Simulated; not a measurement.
For CaCO₃ (R-3c, No. 167), PBE-D3(BJ) (plane waves, PAW) gives:

| Property | Result |
|---|---|
| lattice parameter a | 5.023 Å |
| c axis length | 16.965 Å |

What does r²SCAN+rVV10 (PAW) give for the same quantities?


- lattice constant a: 4.993 Å (decreases by 0.6 %)
- lattice parameter c: 16.805 Å (shrinks by 0.9 %)

Changes are worked out from the printed values.

Unless a cell is named, each level is at its own relaxed cell (PBE-D3(BJ) 12.35, r²SCAN+rVV10 12.10 Å³/atom).

The program's density-functional and Hartree–Fock values are scalar-relativistic unless marked +SOC, with PAW data made under PBE.
